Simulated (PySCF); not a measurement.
Input of an EPR job (settings, then geometry in Å):

```
{"job": {"kind": "epr", "basis": "pcH-1"}, "charge": 0, "multiplicity": 2}
C     -2.720669    -0.322292    -0.126475
C     -1.616235    -0.128800     0.820112
C     -0.562294     0.819849     0.213866
S      0.848036     1.090629     1.350260
S      1.810300    -0.691834     1.271085
C      2.992068    -0.420066    -0.093057
H     -2.643705    -1.050566    -0.910465
H     -3.532481     0.377897    -0.162801
H     -1.968781     0.317886     1.752667
H     -1.118853    -1.076966     1.044095
H     -0.172184     0.425568    -0.723864
H     -0.979267     1.810703     0.043278
H      3.644777     0.408256     0.162195
H      2.452176    -0.215358    -1.012370
H      3.562699    -1.336915    -0.190026
```

Computed, not measured: UKS B3LYP, pcH-1 on C H S, non-relativistic, mean-field spin-orbit, GIAO (PySCF 2.14.0). The structure is a single GFN2-xTB conformer in the gas phase; no vibrational or solvent corrections. A GFN2-xTB geometry isn't a minimum of the functional, and hyperfine couplings can be far from their values at a DFT geometry.

Output of the driver script. The program numbers atoms from 0.

```
UKS, coarse grid
  cycle   1  E = -954.15980221  |g| = 2.81e-01
  cycle   2  E = -954.15958998  |g| = 2.63e-01
  cycle   3  E = -954.19341204  |g| = 5.84e-02
  cycle   4  E = -954.19508109  |g| = 2.19e-02
  cycle   5  E = -954.19534049  |g| = 5.64e-03
  cycle   6  E = -954.19535838  |g| = 2.37e-03
  cycle   7  E = -954.19536091  |g| = 8.02e-04
UKS, final grid
  cycle   1  E = -954.19541745  |g| = 9.64e-04
  cycle   2  E = -954.19541695  |g| = 1.40e-03
  cycle   3  E = -954.19541793  |g| = 1.18e-04
  cycle   4  E = -954.19541794  |g| = 4.49e-05
  cycle   5  E = -954.19541794  |g| = 2.20e-05
E = -954.19541794 Eh   <S^2> = 0.7537 (exact 0.7500)
g shifts (ppm)      1          2          3
  rmc          -145       -145       -145
  gc              7         33         25
  oz_so         283        621       1004
  total         145        509        884
hyperfine (MHz)  atom isotope    a_iso     a_fc   dipolar eigenvalues
    0   13C      95.54      95.66    -80.26    -79.49    159.75
    1   13C     -29.86     -29.87     -2.34      0.31      2.03
    2   13C     112.31     112.31     -5.67     -5.30     10.97
    3   33S      -0.76      -0.79     -3.39     -2.86      6.25
    4   33S       0.64       0.63     -0.72     -0.64      1.36
    5   13C       0.47       0.47     -0.17     -0.10      0.27
    6    1H     -61.87     -61.88    -38.78     -0.20     38.98
    7    1H     -61.59     -61.60    -38.82     -0.18     39.00
    8    1H      31.72      31.72     -4.76     -4.48      9.23
    9    1H      37.66      37.66     -4.74     -4.54      9.28
   10    1H      -3.81      -3.81     -5.48     -2.31      7.79
   11    1H      -3.88      -3.88     -5.38     -2.44      7.83
   12    1H       0.38       0.38     -0.37     -0.31      0.68
   13    1H       0.17       0.17     -0.61     -0.48      1.08
   14    1H      -0.06      -0.06     -0.36     -0.31      0.67
```

|g| in the SCF lines is the orbital gradient. In the g block, columns 1 to 3 are the principal axes in rising order; rmc is the relativistic mass correction, gc the gauge correction and oz_so the orbital-Zeeman/spin–orbit term. a_fc is the Fermi-contact part of a_iso, the rest being spin–orbit.

(1) Is the state sound, as far as the log shows?

(2) What are the principal g values and g_iso?

(3) Which couplings shape the isotropic spectrum at natural abundance (0.05 mT or more)? Keep the log's numbering.

## Answers

(1) The SCF converged after 12 cycles in all, 7 of them on the coarse grid; no stability test was run. ⟨S²⟩ = 0.7537 against the exact 0.7500, so spin contamination is small.

(2) Adding the total shifts to 2.002319 gives 2.00246, 2.00283, 2.00320; their mean shift is 513 ppm, so g_iso = 2.00283.

(3) atoms 6, 7 (1H, I = 1/2): mean -61.7 MHz = 2.20 mT in magnitude, a 1:2:1 triplet; atoms 8, 9 (1H, I = 1/2): mean 34.7 MHz = 1.24 mT in magnitude, a 1:2:1 triplet; atoms 10, 11 (1H, I = 1/2): mean -3.8 MHz = 0.14 mT in magnitude, a 1:2:1 triplet. Together 27 lines to first order. Means are taken over nuclei equivalent by connectivity, which assumes that they swap fast. The 1H value of +34.7 MHz is a mean of couplings from 31.7 to 37.7 MHz in this one geometry, not an average over conformers.

The species is `[CH2]CCSSC` [radical]. The run used 260 basis functions and 11 iterations of the response equations.

The values belong to the conformer `[CH2:1][CH2:2][CH2:3][S:4][S:5][CH3:6]`: C1–C2–C3–S4 180°, C2–C3–S4–S5 72°, C3–S4–S5–C6 91°.
Labels such as C1 count atoms from 1, the log's own numbers from 0.

Cost: the PySCF run behind this (15 atoms in its input) took 67 s of wall time on one thread of Arm Neoverse V1, with a peak memory of 0.9 GiB. The host was shared, so the time is rough.
